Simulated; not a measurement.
Isomers of C4H6F2, relaxed with PBE0-D4/def2-TZVP; electronic energies, one conformer each and not always the lowest. Functionals use def2-TZVPP; CBS adds triple-zeta CCSD(T) − MP2 to the MP2 limit of def2-TZVPP and def2-QZVPP.

Task: Order them by energy at frozen-core CCSD(T)/CBS, lowest first. (Estimate.)
A. `CC/C(F)=C\F`
B. `C/C(F)=C(/C)F`
C. `F[C@@H]1CC[C@H]1F`
D. `FCC1(F)CC1`

Result: B (0.0 kcal/mol), C (3.5 kcal/mol), A (6.2 kcal/mol), D (12.3 kcal/mol).

Task: How do B3LYP, PBE-D4, ωB97M-V, B2PLYP place them (kcal/mol, against `C/C(F)=C(/C)F`)? (An estimate is asked.)

Result: The calculation gave: 
```
             isomer  B3LYP  PBE-D4  ωB97M-V  B2PLYP
`F[C@@H]1CC[C@H]1F`    8.3     5.4      3.4     6.1
       `FCC1(F)CC1`   15.4    13.6     11.6    13.7
      `CC/C(F)=C\F`    6.8     7.1      6.6     6.6
```

B3LYP here is the variant with VWN-RPA as its local correlation; programs differ in this.

Wall times of runs on species here: CCSD(T)/def2-TZVPP single point (4 runs), 78 s to 5.6 min each. They ran on 4 threads of various AMD EPYC and Arm Neoverse processors. Shared hosts; development build.
